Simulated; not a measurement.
The input, for the program:

```yaml
crystal:
  periodic: [false, false, false]
  atoms:
    - {symbol: P, position_ang: [0.000000, 0.000000, 0.000000]}
    - {symbol: H, position_ang: [0.000000, 0.000000, 2.687000]}
basis:
  gaussian: {orbitals: aug-cc-pVDZ}
total_charge: -1
magnetization: {spin_polarized: true, initial_magnetization: 1}
correlation: {method: ccsdtq, electrons: outside_noble_gas}
```

```sh
$ dft run in.yaml --threads 2 --pin off --events-out ev --progress --plain --max-ram 24576MiB --backend cuda --devices 0, --max-vram 18GiB
```

Problem. Roughly how long does this take on 2 threads of AMD EPYC 7R13 with a shared H100 80 GB, shared host, and how much host memory?

Solution. 47 s wall and 0.88 GiB.

```
603 factors; integrals over basis functions are off by at most 1.8e-7 eV
mean field evaluation 1: about -9281.9378 eV, gradient 1.2e1 eV
mean field evaluation 2: about -9281.9368 eV, gradient 1.2e1 eV
mean field evaluation 4: about -9283.7122 eV, gradient 1.6e0 eV
mean field evaluation 8: about -9283.7460 eV, gradient 4.0e-1 eV
mean field evaluation 16: about -9284.6191 eV, gradient 1.6e-6 eV
mean field evaluation 32: about -9283.7936 eV, gradient 9.0e-1 eV
mean field evaluation 64: about -9284.0949 eV, gradient 8.9e-1 eV
mean field evaluation 96: about -9284.2941 eV, gradient 1.4e-4 eV
mean field evaluation 128: about -9284.2922 eV, gradient 2.5e-1 eV
mean field evaluation 160: about -9284.4445 eV, gradient 4.4e-1 eV
...
mean field -9284.61907615 eV, -341.2034577076 hartree, gradient 1.6e-6 eV, S^2 1.599993; 25 other end points of the search recorded, 0 dependent functions left out
determinant -9284.61907615 eV, -341.2034577076 hartree, with singles and doubles -9287.95803880 eV, -341.3261623220 hartree
determinant -9284.42866899 eV, -341.1964603734 hartree, with singles and doubles -9287.74043045 eV, -341.3181653625 hartree
determinant -9284.29411860 eV, -341.1915157381 hartree, with singles and doubles -9287.72981749 eV, -341.3177753435 hartree
determinant -9284.17373734 eV, -341.1870918081 hartree, with singles and doubles -9287.54522454 eV, -341.3109916777 hartree
determinant -9283.72984929 eV, -341.1707792232 hartree, with singles and doubles -9286.77722209 eV, -341.2827681081 hartree
determinant -9282.77806308 eV, -341.1358017254 hartree, with singles and doubles -9286.63549292 eV, -341.2775596573 hartree
determinant -9282.69771565 eV, -341.1328490118 hartree, with singles and doubles -9286.30332841 eV, -341.2653528364 hartree
determinant -9282.40050793 eV, -341.1219268292 hartree, with singles and doubles -9285.40387604 eV, -341.2322985718 hartree
determinant -9281.80362621 eV, -341.0999918308 hartree, with singles and doubles -9285.86279647 eV, -341.2491635865 hartree
determinant -9281.72983661 eV, -341.0972801129 hartree, with singles and doubles -9285.61922290 eV, -341.2402124227 hartree
determinant -9281.30873695 eV, -341.0818049857 hartree, with singles and doubles -9283.79212152 eV, -341.1730676855 hartree
determinant -9281.29952774 eV, -341.0814665535 hartree, with singles and doubles -9285.13047414 eV, -341.2222512370 hartree
determinant -9284.61907615 eV, -341.2034577076 hartree, with singles and doubles -9288.01417371 eV, -341.3282252418 hartree
determinant -9284.42866899 eV, -341.1964603734 hartree, with singles and doubles -9287.75356854 eV, -341.3186481784 hartree
determinant -9284.29411860 eV, -341.1915157381 hartree, with singles and doubles -9287.86478022 eV, -341.3227351323 hartree
determinant -9284.17373734 eV, -341.1870918081 hartree, with singles and doubles -9287.57608684 eV, -341.3121258462 hartree
determinant -9283.74464246 eV, -341.1713228624 hartree, with singles and doubles -9287.96763502 eV, -341.3265149763 hartree
determinant -9283.74464246 eV, -341.1713228624 hartree, with singles and doubles -9287.98028736 eV, -341.3269799412 hartree
5 core orbitals not correlated: weight in the atoms' cores, before any rotation towards them, 1.000 or more for the frozen orbitals, at most 0.000 for the correlated occupied ones
reference -9284.61907615 eV, -341.2034577076 hartree; 4, 3 occupied and 27, 28 virtual orbitals, 603 factors
second order -2.60523510 eV of doubles, -0.00000000 eV of singles
...
cycle  35  -3.70181068 eV  change    1.6e-6 eV  update   8.3e-6
cycle  36  -3.70181041 eV  change    2.7e-7 eV  update   4.8e-6
cycle  37  -3.70181110 eV  change   -6.9e-7 eV  update   2.8e-6
cycle  38  -3.70181331 eV  change   -2.2e-6 eV  update   2.1e-6
cycle  39  -3.70181570 eV  change   -2.4e-6 eV  update   2.0e-6
cycle  40  -3.70181765 eV  change   -2.0e-6 eV  update   1.4e-6
cycle  41  -3.70181887 eV  change   -1.2e-6 eV  update   1.3e-6
cycle   1  -3.70181851 eV  update   7.7e-7
cycle   2  -3.70181835 eV  change    1.7e-7 eV  update   6.0e-7
cycle   3  -3.70181821 eV  change    1.4e-7 eV  update   4.7e-7
Total energy: -9288.32089436 eV, -341.3394970176 hartree
```

The determinant's ⟨S²⟩ is 1.60 against 0.75 for a pure state. The T1 diagnostic is 0.114.

For the same geometry and basis full CI lies 1.9 meV lower.
